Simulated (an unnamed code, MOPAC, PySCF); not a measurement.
Reaction (SMILES): C(=C)=C=O + 6 [H][H] (H2) → 3 C (CH4) + O (H2O)

Wanted: energy of full hydrogenation (enthalpy at 298 K), in kcal/mol. Set-up: no spin-orbit coupling; no dispersion term unless named; non-relativistic; six Cartesian d functions in 6-31G* and its kin unless marked 5d. First-principles rows: single points at B3LYP-D3(BJ) geometries (unnamed code), with unscaled harmonic terms from B3LYP/6-31G* (unnamed code) at its own minima. Semi-empirical rows: MOPAC heats of formation at their own minima for 298 K.

```tsv
species	coefficient	E at M06-2X/6-31G* (5d) (PySCF), Eh	E at wB97X-V/def2-TZVPD (unnamed code), Eh	H(298 K) - E, kcal/mol	heat of formation at PM6 (MOPAC), kcal/mol
C=C=C=O	-1	-190.56504	-190.66365	26.88	18.43
[H][H] (H2)	-6	-1.16368	-1.17238	8.44	-25.73
C (CH4)	+3	-40.48157	-40.51531	30.76	-12.29
O (H2O)	+1	-76.37220	-76.43464	15.65	-54.31
```

 1 Eh = 627.5095 kcal/mol.

Problem. Compute it at each level from the table.

Solution. 
- M06-2X/6-31G* (5d): the sum of coefficient times E is -0.26979 Eh, or -169.30 kcal/mol; the thermal terms add 30.41. Result: -138.9 kcal/mol.
- wB97X-V/def2-TZVPD: the sum of coefficient times E is -0.28264 Eh, or -177.36 kcal/mol; the thermal terms add 30.41. Result: -146.9 kcal/mol.
- PM6: the sum of coefficient times heat of formation is 44.77 kcal/mol; it needs no thermal term.
